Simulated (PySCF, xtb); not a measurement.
trifluoromethane (CHF3), SMILES FC(F)F.

GFN2-xTB (xtb) at its own geometry gives an orbital gap of 16.04 eV and a dipole moment of 2.13 D.

Geometry optimised at B3LYP-D3(BJ)/def2-TZVP.

Task: What does PySCF with PBE/def2-TZVPD give? (The exact figures need the calculation; the answer reports its results.)

Result: gap 9.46 eV (levels -9.55 and -0.10 eV), dipole 1.50 D.
